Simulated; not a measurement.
A made-up structure of C2H2OS, singlet:

```xyz
6
angstrom
C 1.6654 -0.0992 -0.3634
C 0.5806 -0.3517 0.1034
S -0.8712 -0.7506 0.8238
O -1.9787 0.0947 -0.0628
H 2.6184 0.1137 -0.7876
H -0.3705 -1.8661 1.4193
```

It is relaxed with PBE-D4/def2-SVP and then PBE0-D4/def2-TZVP. Atoms count as bonded within 1.22 times the sum of their covalent radii (H–H: 0.88 Å). The end point is not checked to be a true minimum.

Task: Does its bonding change? (A judgement: the text doesn't fix the answer.)

Result: The calculation gives: No: no bond forms or breaks.

Where it ends: The first stage lowers the energy by 2.01 eV in 11 steps. It ends as C₂H₂OS ([CH][C][SH][O]):
C1  (1.729, -0.086, -0.365)
C2  (0.683, -0.340, 0.171)
S3  (-0.838, -0.461, 0.981)
O4  (-1.950, -0.272, 0.040)
H5  (2.658, 0.113, -0.848)
H6  (-0.638, -1.814, 1.154)
(Å)

Labels in which every atom is bracketed show which atoms are joined, not bond orders.

For scale, one of the runs: PBE0-D4/def2-TZVP relaxation, 142 basis functions, launched by `dft run in.yaml --threads 2 --pin off --events-out ev --progress --plain --max-ram 4352MiB`. Hardware: 2 CPU threads of an AMD EPYC 7R13, shared host. Wall time about 13 s.
